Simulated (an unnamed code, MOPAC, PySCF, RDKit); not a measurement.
Pair of molecules: CH4 (SMILES C) (first 5 atoms) with C2H4 (SMILES C=C); geometry from B3LYP-D3(BJ)/def2-TZVP, rigid monomers moved along the line of their centres of mass till C1···H10 is 3.46 Å.
(charge 0, multiplicity 1):
```xyz
11

C     -0.0239     0.0088    -0.1042
H     -0.3670     1.0058    -0.3776
H      0.8961     0.0877     0.4735
H     -0.7879    -0.4864     0.4934
H      0.1627    -0.5701    -1.0077
C      0.2440    -0.6337     4.1770
C     -0.1930     0.6148     4.1067
H      0.4208    -1.1229     5.1273
H      0.4430    -1.2172     3.2865
H     -0.3691     1.1026     3.1560
H     -0.3921     1.1994     4.9968
```

```csv
level,interaction energy (meV),"minus MP2/CBS(aug-cc-pVDZ, aug-cc-pVTZ) + ΔCCSD(T)/aug-cc-pVDZ",cost
MMFF94,-18.3,9.4,-
PM6,-5.9,21.7,-
HF/6-31G*,3.1,30.8,-
HF/6-31G* (no counterpoise),-2.3,25.3,-
HF/aug-cc-pVTZ,2.8,30.4,-
BP86/6-31G* (no counterpoise),10.3,37.9,-
r2SCAN/def2-TZVPPD,-14.5,13.2,×1
B3LYP/6-31G*,5.9,33.6,-
B3LYP/6-31G* (no counterpoise),-3.3,24.3,-
B3LYP/def2-TZVPPD,5.1,32.7,×2
B3LYP-D3(BJ)/def2-TZVPPD,-27.7,-0.1,×2
PBE0/def2-TZVPPD,-11.1,16.5,×2
PBE0-D3(BJ)/def2-TZVPPD,-34.2,-6.6,×2
wB97X-V/def2-TZVPPD,-27.6,0.0,×3
wB97M-V/def2-TZVPPD,-24.8,2.9,×3
MP2/6-31G*,-8.4,19.3,-
SCS-MP2/aug-cc-pVTZ,-19.5,8.2,-
CCSD/aug-cc-pVDZ,-20.7,6.9,-
CCSD(T)/aug-cc-pVDZ,-24.4,3.2,×7
"MP2/CBS(aug-cc-pVDZ, aug-cc-pVTZ) + ΔCCSD(T)/aug-cc-pVDZ",-27.6,0.0,×8
```

 The comparison column counts from a level with limits of its own.

The rows run from -34.2 (PBE0-D3(BJ)/def2-TZVPPD) to 10.3 meV (BP86/6-31G* (no counterpoise)). The dispersion term adds -32.8 in B3LYP-D3(BJ), -23.1 in PBE0-D3(BJ). The 5 functionals in def2-TZVPPD without D3 or D4 span 32.7, from wB97X-V to B3LYP.

Monomers are frozen at their geometry in the pair; levels with a basis set take the counterpoise correction. Rows marked so take none.

Cores are frozen in the correlated methods. CBS(a, b) extrapolates the correlation energy as X⁻³ and adds the Hartree–Fock energy of set b. Rows in 6-31G* carry no dispersion term and start afresh at each structure (6-31G* with six Cartesian d functions). MP2/6-31G* freezes PySCF's default core. The state that PM6 reach isn't checked.

The values were computed with the unnamed code (Gaussian orbitals); MOPAC for PM6 (differences of heats of formation); PySCF for 6-31G* rows, the dispersion terms; RDKit for the force fields.

Costs are rough ratios of core time to PBE/def2-TZVPPD (about 7 s over the structures, on one shared machine); a dash marks a level with no comparable run of its own.

The unnamed code is a program for electronic structure.
